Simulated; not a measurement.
Input file:

```yaml
crystal:
  periodic: [false, false, false]
  atoms:
    - {symbol: N, position_ang: [-0.010168, -0.434284, 1.518013]}
    - {symbol: Si, position_ang: [-0.011001, 0.346242, 0.007942]}
    - {symbol: N, position_ang: [0.036963, -0.391117, -1.533589]}
    - {symbol: H, position_ang: [-0.065814, 1.822274, -0.004868]}
basis:
  gaussian: {orbitals: cc-pVDZ}
magnetization: {spin_polarized: true, initial_magnetization: 3}
hamiltonian: {xc: {name: BHLYP}}
```

```sh
$ dft run in.yaml --threads 1 --pin off --events-out ev --progress --plain --max-ram 2393MiB
```

The program prints:

```
499 factors; integrals over basis functions are off by at most 1.0e-3 eV
mean field evaluation 1: about -10863.1681 eV, gradient 2.1e1 eV
mean field evaluation 2: about -10863.2190 eV, gradient 2.4e1 eV
mean field evaluation 4: about -10866.3217 eV, gradient 2.3e0 eV
mean field evaluation 8: about -10866.3734 eV, gradient 7.5e-2 eV
mean field evaluation 16: about -10866.3736 eV, gradient 4.7e-4 eV
mean field -10866.37358907 eV, -399.3318639058 hartree, gradient 1.7e-5 eV, S^2 3.971040; 2 other end points of the search recorded, 0 dependent functions left out
reference -10866.37371386 eV, -399.3318684918 hartree; 16, 13 occupied and 35, 38 virtual orbitals, 499 factors
Total energy: -10866.37371386 eV, -399.3318684918 hartree
```

Ran on 1 thread of AMD EPYC 7B13, shared host: 1.4 s wall, 0.17 GiB peak host memory.
